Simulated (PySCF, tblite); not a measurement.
# C2H6O2S: deprotonation, part 2 of 2

tblite 0.8.0 and PySCF 2.14.0. Atoms count from 0.

## 10. Harmonic vibrations (C2H5O2S−): PBE0-D3(BJ)/ma-def2-SVP

The job: settings as JSON, then the geometry in Å.

```
{"job": {"xc": "PBE0", "basis": "ma-def2-SVP", "d3": "d3bj", "grid": 2, "kind": "hessian"}, "charge": -1, "multiplicity": 1}
C      1.383711     0.405811     0.149703
S      0.167141    -0.602338    -0.387513
C     -1.405280    -0.066656     0.349477
O      0.291398    -1.994155     0.146103
O     -0.108638    -0.440267    -1.848452
H      1.784839     1.044361    -0.640755
H      2.081595    -0.091884     0.827070
H     -2.203157    -0.734603    -0.008404
H     -1.594524     0.969419     0.038331
H     -1.308469    -0.125098     1.441857
```

The program printed:

```text
coarse grid: 9072 points
cycle   1  E = -626.8108710230  dE =  1.018e+00  |g| = 1.081e+00  |ddm| = 3.566e+00
cycle   2  E = -626.3107752949  dE =  5.001e-01  |g| = 1.927e+00  |ddm| = 4.203e+00
cycle   3  E = -627.0428357321  dE = -7.321e-01  |g| = 2.287e-01  |ddm| = 3.255e+00
cycle   4  E = -627.0552913392  dE = -1.246e-02  |g| = 6.706e-02  |ddm| = 3.614e-01
cycle   5  E = -627.0564071299  dE = -1.116e-03  |g| = 1.909e-02  |ddm| = 9.538e-02
cycle   6  E = -627.0565046554  dE = -9.753e-05  |g| = 2.308e-03  |ddm| = 2.818e-02
cycle   7  E = -627.0565061082  dE = -1.453e-06  |g| = 4.151e-04  |ddm| = 4.568e-03
final grid: 83440 points
cycle   8  E = -627.1358571247  dE = -8.570e-06  |g| = 1.053e-02  |ddm| = 4.791e-02
cycle   9  E = -627.1358149054  dE =  4.222e-05  |g| = 1.736e-02  |ddm| = 2.999e-02
cycle  10  E = -627.1358817846  dE = -6.688e-05  |g| = 2.053e-03  |ddm| = 2.054e-02
cycle  11  E = -627.1358826457  dE = -8.611e-07  |g| = 1.576e-04  |ddm| = 2.328e-03
cycle  12  E = -627.1358826530  dE = -7.238e-09  |g| = 4.292e-05  |ddm| = 4.656e-04
cycle  13  E = -627.1358826534  dE = -4.238e-10  |g| = 2.226e-05  |ddm| = 1.531e-04
cycle  14  E = -627.1358826535  dE = -1.328e-10  |g| = 5.719e-06  |ddm| = 3.432e-05
cycle  15  E = -627.1358826535  dE = -5.230e-12  |g| = 2.094e-06  |ddm| = 1.312e-05
converged SCF energy = -627.1358826535

mode    cm-1
  1     209.9
  2     270.8
  3     273.3
  4     358.0
  5     362.7
  6     402.4
  7     472.3
  8     499.1
  9     702.5
 10     903.3
 11     917.7
 12     940.0
 13     972.5
 14    1068.6
 15    1201.5
 16    1280.0
 17    1350.6
 18    1421.6
 19    1423.1
 20    3054.6
 21    3161.6
 22    3178.2
 23    3195.0
 24    3284.4
ZPE 184.844  H(298)-E 203.471  G(298)-E 108.583 kJ/mol  S 318.26 J/(mol K)
```

Wall time 2.4 min (1 thread of Arm Neoverse V2, shared host); peak memory 1.9 GiB.

Zero-point energy 184.84 kJ/mol (xTB gave 177.12).

## 11. Single point (C₂H₅O₂S−): wB97X-D3(BJ)/ma-def2-TZVP

Geometry: PBE0-D3(BJ)/ma-def2-SVP.

The job, as its differences from that of step 10:

```diff
@@ -1,2 +1,2 @@
-{"job": {"xc": "PBE0", "basis": "ma-def2-SVP", "d3": "d3bj", "grid": 2, "kind": "hessian"}, "charge": -1, "multiplicity": 1}
+{"job": {"kind": "sp", "xc": "wB97X", "basis": "ma-def2-TZVP", "d3": "d3bj", "grid": 2}, "charge": -1, "multiplicity": 1}
 C      1.383711     0.405811     0.149703
```

The program printed:

```text
coarse grid: 9072 points
cycle   1  E = -627.7774959269  dE =  1.106e+00  |g| = 1.148e+00  |ddm| = 2.440e+00
cycle   2  E = -627.6492467584  dE =  1.282e-01  |g| = 1.514e+00  |ddm| = 1.645e+00
cycle   3  E = -628.0332905502  dE = -3.840e-01  |g| = 1.010e-01  |ddm| = 9.275e-01
cycle   4  E = -628.0355781441  dE = -2.288e-03  |g| = 4.068e-02  |ddm| = 1.164e-01
cycle   5  E = -628.0360716697  dE = -4.935e-04  |g| = 8.231e-03  |ddm| = 5.427e-02
cycle   6  E = -628.0361051565  dE = -3.349e-05  |g| = 3.872e-03  |ddm| = 1.811e-02
cycle   7  E = -628.0361130772  dE = -7.921e-06  |g| = 1.112e-03  |ddm| = 8.538e-03
final grid: 83440 points
cycle   8  E = -628.0397552388  dE = -3.204e-05  |g| = 5.136e-03  |ddm| = 3.484e-02
cycle   9  E = -628.0397547224  dE =  5.164e-07  |g| = 5.615e-03  |ddm| = 7.077e-03
cycle  10  E = -628.0397601693  dE = -5.447e-06  |g| = 6.805e-04  |ddm| = 3.421e-03
cycle  11  E = -628.0397602872  dE = -1.179e-07  |g| = 2.395e-04  |ddm| = 1.232e-03
cycle  12  E = -628.0397603247  dE = -3.749e-08  |g| = 7.087e-05  |ddm| = 1.053e-03
cycle  13  E = -628.0397603329  dE = -8.240e-09  |g| = 2.819e-05  |ddm| = 6.977e-04
converged SCF energy = -628.0397603329
```

Run time: 8.4 s. Hardware: 1 thread of Arm Neoverse V2, shared host; peak memory 0.7 GiB.

## 12. Single point (C₂H₆O₂S): wB97X-D3(BJ)/ma-def2-TZVP in N,N-dimethylformamide

Geometry: PBE0-D3(BJ)/ma-def2-SVP.

The job: settings as JSON, then the geometry in Å.

```
{"job": {"kind": "sp", "xc": "wB97X", "basis": "ma-def2-TZVP", "d3": "d3bj", "grid": 2, "solvent": "N,N-dimethylformamide"}, "charge": 0, "multiplicity": 1}
C      1.291906     0.645048     0.067591
S      0.113246    -0.557165    -0.522545
C     -1.386578    -0.169266     0.362320
O      0.562691    -1.880045    -0.081760
O     -0.121413    -0.297324    -1.945333
H      0.944074     1.654477    -0.186487
H      2.228367     0.422715    -0.461621
H      1.430557     0.520874     1.149217
H     -2.124613    -0.909420     0.024865
H     -1.717551     0.843334     0.098631
H     -1.212184    -0.274986     1.440756
```

The program printed:

```text
final grid: 88816 points
cycle   1  E = -628.6625025111  dE = -2.682e-03  |g| = 4.675e-02  |ddm| = 2.525e-01
cycle   2  E = -628.6626245299  dE = -1.220e-04  |g| = 5.192e-02  |ddm| = 7.476e-02
cycle   3  E = -628.6630731897  dE = -4.487e-04  |g| = 5.789e-03  |ddm| = 2.835e-02
cycle   4  E = -628.6630949301  dE = -2.174e-05  |g| = 1.581e-03  |ddm| = 1.977e-02
cycle   5  E = -628.6630960185  dE = -1.088e-06  |g| = 4.621e-04  |ddm| = 3.586e-03
cycle   6  E = -628.6630960919  dE = -7.343e-08  |g| = 1.023e-04  |ddm| = 7.517e-04
cycle   7  E = -628.6630960977  dE = -5.836e-09  |g| = 2.054e-05  |ddm| = 3.623e-04
converged SCF energy = -628.6630960977
```

Wall time 8.3 s (1 thread of Arm Neoverse V2, shared host); peak memory 0.8 GiB.

## 13. Single point (C2H5O2S−): wB97X-D3(BJ)/ma-def2-TZVP in N,N-dimethylformamide

Geometry: PBE0-D3(BJ)/ma-def2-SVP.

The job: settings as JSON, then the geometry in Å.

```
{"job": {"kind": "sp", "xc": "wB97X", "basis": "ma-def2-TZVP", "d3": "d3bj", "grid": 2, "solvent": "N,N-dimethylformamide"}, "charge": -1, "multiplicity": 1}
C      1.383711     0.405811     0.149703
S      0.167141    -0.602338    -0.387513
C     -1.405280    -0.066656     0.349477
O      0.291398    -1.994155     0.146103
O     -0.108638    -0.440267    -1.848452
H      1.784839     1.044361    -0.640755
H      2.081595    -0.091884     0.827070
H     -2.203157    -0.734603    -0.008404
H     -1.594524     0.969419     0.038331
H     -1.308469    -0.125098     1.441857
```

The program printed:

```text
final grid: 83440 points
cycle   1  E = -628.1350520248  dE = -2.738e-03  |g| = 3.135e-02  |ddm| = 2.971e-01
cycle   2  E = -628.1353438728  dE = -2.918e-04  |g| = 2.412e-02  |ddm| = 9.178e-02
cycle   3  E = -628.1354549961  dE = -1.111e-04  |g| = 6.972e-03  |ddm| = 2.136e-02
cycle   4  E = -628.1354752058  dE = -2.021e-05  |g| = 3.496e-03  |ddm| = 1.908e-02
cycle   5  E = -628.1354794897  dE = -4.284e-06  |g| = 4.221e-04  |ddm| = 7.805e-03
cycle   6  E = -628.1354796309  dE = -1.412e-07  |g| = 1.625e-04  |ddm| = 1.672e-03
cycle   7  E = -628.1354796476  dE = -1.669e-08  |g| = 6.025e-05  |ddm| = 7.477e-04
cycle   8  E = -628.1354796500  dE = -2.456e-09  |g| = 1.507e-05  |ddm| = 3.062e-04
converged SCF energy = -628.1354796500
```

Run time: 8.1 s. Hardware: 1 thread of Arm Neoverse V2, shared host; peak memory 0.82 GiB.

## 14. Deprotonation: wB97X-D3(BJ)/ma-def2-TZVP

This step combines the energies above: geometries from PBE0-D3(BJ)/ma-def2-SVP, zero-point and thermal terms from PBE0-D3(BJ)/ma-def2-SVP.

The job: settings as JSON, then the geometry in Å.

```
{"job": {"kind": "ac", "geom": {"xc": "PBE0", "basis": "ma-def2-SVP", "d3": "d3bj", "grid": 1}, "hess": 1, "level": {"xc": "wB97X", "basis": "ma-def2-TZVP", "d3": "d3bj", "solvents": ["N,N-dimethylformamide"]}}, "charge": 0, "multiplicity": 1}
C      1.291906     0.645048     0.067591
S      0.113246    -0.557165    -0.522545
C     -1.386578    -0.169266     0.362320
O      0.562691    -1.880045    -0.081760
O     -0.121413    -0.297324    -1.945333
H      0.944074     1.654477    -0.186487
H      2.228367     0.422715    -0.461621
H      1.430557     0.520874     1.149217
H     -2.124613    -0.909420     0.024865
H     -1.717551     0.843334     0.098631
H     -1.212184    -0.274986     1.440756
```

Output (the driver's rows laid out field by field):

```text
deprotonation site by site, wB97X-D3(BJ)/ma-def2-TZVP // PBE0-D3(BJ)/ma-def2-SVP

row 1
  formula                 C2H5O2S
  charge                  -1
  multiplicity            1
  smiles                  C=[S@@](C)(=O)[O-]
  kept                    yes
  pieces                  1
  point_group             Cs
  atom                    0
  element                 C
  electronic              1585.49
  enthalpy                1552.93
  free_energy             1519.22
  solution                N,N-dimethylformamide 1318.99
  share_gas               1.0
  share_solution          N,N-dimethylformamide 1.0
```

Run time: 7 min. Hardware: 1 thread of Arm Neoverse V2, shared host; peak memory 0.82 GiB.

Energy needed to remove a proton (kJ/mol, gas phase, 298 K for the thermal columns):

```
site             product  electronic  enthalpy  free energy
  C0  C=[S@@](C)(=O)[O-]      1585.5    1552.9       1519.2
```

Free energies in a continuum (kJ/mol, same sign; the bare proton is left unsolvated, so these are no solution acidities or basicities): N,N-dimethylformamide: C0 1319.0.

## 15. Single point (C2H6O2S): wB97X-D3(BJ)/aug-pcseg-1

Geometry: PBE0-D3(BJ)/ma-def2-SVP.

The job, as its differences from that of step 14:

```diff
@@ -1,2 +1,2 @@
-{"job": {"kind": "ac", "geom": {"xc": "PBE0", "basis": "ma-def2-SVP", "d3": "d3bj", "grid": 1}, "hess": 1, "level": {"xc": "wB97X", "basis": "ma-def2-TZVP", "d3": "d3bj", "solvents": ["N,N-dimethylformamide"]}}, "charge": 0, "multiplicity": 1}
+{"job": {"kind": "sp", "xc": "wB97X", "basis": "aug-pcseg-1", "d3": "d3bj", "grid": 2, "scf": {"conv": 1e-10, "max_cycle": 100}}, "charge": 0, "multiplicity": 1}
 C      1.291906     0.645048     0.067591
```

The program printed:

```text
final grid: 88816 points
cycle   1  E = -628.1965999491  dE =  1.279e+00  |g| = 1.081e+00  |ddm| = 4.703e+00
cycle   2  E = -628.0304162834  dE =  1.662e-01  |g| = 1.495e+00  |ddm| = 3.143e+00
cycle   3  E = -628.4389046222  dE = -4.085e-01  |g| = 4.639e-02  |ddm| = 1.619e+00
cycle   4  E = -628.4394549451  dE = -5.503e-04  |g| = 2.263e-02  |ddm| = 1.584e-01
cycle   5  E = -628.4395814806  dE = -1.265e-04  |g| = 4.428e-03  |ddm| = 5.047e-02
cycle   6  E = -628.4395877908  dE = -6.310e-06  |g| = 7.180e-04  |ddm| = 1.051e-02
cycle   7  E = -628.4395880240  dE = -2.332e-07  |g| = 3.259e-04  |ddm| = 3.659e-03
cycle   8  E = -628.4395880449  dE = -2.087e-08  |g| = 1.887e-04  |ddm| = 7.172e-04
cycle   9  E = -628.4395880531  dE = -8.210e-09  |g| = 3.048e-05  |ddm| = 3.658e-04
cycle  10  E = -628.4395880535  dE = -4.368e-10  |g| = 8.036e-06  |ddm| = 1.392e-04
cycle  11  E = -628.4395880535  dE = -3.695e-11  |g| = 4.055e-06  |ddm| = 3.926e-05
converged SCF energy = -628.4395880535
```

Wall time 8.2 s (1 thread of Arm Neoverse V2, shared host); peak memory 0.7 GiB.

## 16. Single point (C₂H₅O₂S−): wB97X-D3(BJ)/aug-pcseg-1

Geometry: PBE0-D3(BJ)/ma-def2-SVP.

The job: settings as JSON, then the geometry in Å.

```
{"job": {"kind": "sp", "xc": "wB97X", "basis": "aug-pcseg-1", "d3": "d3bj", "grid": 2, "scf": {"conv": 1e-10, "max_cycle": 100}}, "charge": -1, "multiplicity": 1}
C      1.383711     0.405811     0.149703
S      0.167141    -0.602338    -0.387513
C     -1.405280    -0.066656     0.349477
O      0.291398    -1.994155     0.146103
O     -0.108638    -0.440267    -1.848452
H      1.784839     1.044361    -0.640755
H      2.081595    -0.091884     0.827070
H     -2.203157    -0.734603    -0.008404
H     -1.594524     0.969419     0.038331
H     -1.308469    -0.125098     1.441857
```

The program printed:

```text
final grid: 83440 points
cycle   1  E = -627.5963235334  dE =  1.143e+00  |g| = 1.072e+00  |ddm| = 5.568e+00
cycle   2  E = -627.4930592803  dE =  1.033e-01  |g| = 1.376e+00  |ddm| = 3.249e+00
cycle   3  E = -627.8351525243  dE = -3.421e-01  |g| = 9.528e-02  |ddm| = 1.489e+00
cycle   4  E = -627.8372952590  dE = -2.143e-03  |g| = 3.780e-02  |ddm| = 3.420e-01
cycle   5  E = -627.8377537157  dE = -4.585e-04  |g| = 7.360e-03  |ddm| = 1.269e-01
cycle   6  E = -627.8377844783  dE = -3.076e-05  |g| = 3.171e-03  |ddm| = 5.364e-02
cycle   7  E = -627.8377918620  dE = -7.384e-06  |g| = 1.015e-03  |ddm| = 2.006e-02
cycle   8  E = -627.8377936860  dE = -1.824e-06  |g| = 2.978e-04  |ddm| = 1.813e-02
cycle   9  E = -627.8377938565  dE = -1.705e-07  |g| = 1.618e-04  |ddm| = 6.081e-03
cycle  10  E = -627.8377938707  dE = -1.412e-08  |g| = 6.868e-05  |ddm| = 1.008e-03
cycle  11  E = -627.8377938733  dE = -2.668e-09  |g| = 3.680e-05  |ddm| = 4.913e-04
cycle  12  E = -627.8377938738  dE = -5.307e-10  |g| = 1.053e-05  |ddm| = 1.655e-04
cycle  13  E = -627.8377938740  dE = -1.221e-10  |g| = 4.254e-06  |ddm| = 1.922e-04
cycle  14  E = -627.8377938740  dE = -9.322e-12  |g| = 1.969e-06  |ddm| = 3.354e-05
converged SCF energy = -627.8377938740
```

Wall time 8.6 s (1 thread of Arm Neoverse V2, shared host); peak memory 0.65 GiB.

## 17. Deprotonation: wB97X-D3(BJ)/aug-pcseg-1

This step combines the energies above: geometries from PBE0-D3(BJ)/ma-def2-SVP, zero-point and thermal terms from PBE0-D3(BJ)/ma-def2-SVP.

The job: settings as JSON, then the geometry in Å.

```
{"job": {"kind": "ac", "geom": {"xc": "PBE0", "basis": "ma-def2-SVP", "d3": "d3bj", "grid": 1}, "hess": 1, "level": {"xc": "wB97X", "basis": "aug-pcseg-1", "d3": "d3bj", "grid": 2, "scf": {"conv": 1e-10, "max_cycle": 100}}}, "charge": 0, "multiplicity": 1}
C      1.291906     0.645048     0.067591
S      0.113246    -0.557165    -0.522545
C     -1.386578    -0.169266     0.362320
O      0.562691    -1.880045    -0.081760
O     -0.121413    -0.297324    -1.945333
H      0.944074     1.654477    -0.186487
H      2.228367     0.422715    -0.461621
H      1.430557     0.520874     1.149217
H     -2.124613    -0.909420     0.024865
H     -1.717551     0.843334     0.098631
H     -1.212184    -0.274986     1.440756
```

Output (the driver's rows laid out field by field):

```text
deprotonation site by site, wB97X-D3(BJ)/aug-pcseg-1 // PBE0-D3(BJ)/ma-def2-SVP

row 1
  formula                 C2H5O2S
  charge                  -1
  multiplicity            1
  smiles                  C=[S@@](C)(=O)[O-]
  kept                    yes
  pieces                  1
  point_group             Cs
  atom                    0
  element                 C
  electronic              1580.01
  enthalpy                1547.45
  free_energy             1513.74
  share_gas               1.0
```

Run time: 17 s. Hardware: 1 thread of Arm Neoverse V2, shared host; peak memory 0.65 GiB.

Energy needed to remove a proton (kJ/mol, gas phase, 298 K for the thermal columns):

```
site             product  electronic  enthalpy  free energy
  C0  C=[S@@](C)(=O)[O-]      1580.0    1547.5       1513.7
```

## 18. Results

The summary covers parts 1 to 2.

| quantity | value |
| --- | --- |
| strongest single infrared mode (GFN2-xTB) | 1268 cm⁻¹, 532 km/mol |
| zero-point energy (GFN2-xTB) | 51.2 kcal/mol |
| point group | C2v |
| rotational constants (main isotopes) | 4.52, 4.18, 4.11 GHz |
| ΔH of deprotonation, C0 (wB97X-D3(BJ)/ma-def2-TZVP) | 1552.9 kJ/mol |
| ΔH of deprotonation, C0 (wB97X-D3(BJ)/aug-pcseg-1) | 1547.5 kJ/mol |

What this shows: All 27 modes are real, so the xTB geometry is a minimum. GFN2-xTB is a fitted tight-binding method: band positions and strengths are rough. Its intensities can rank the bands wrongly. Relaxing lowered the energy by 0.118 eV in 5 steps; the close pair that moved most is C0–S1, from 1.815 to 1.784 Å (PBE0/ma-def2-SVP). The ΔH of deprotonation at C0 is 1552.9 kJ/mol at wB97X-D3(BJ)/ma-def2-TZVP; zero-point and thermal terms move it by -32.6 kJ/mol from the electronic value.
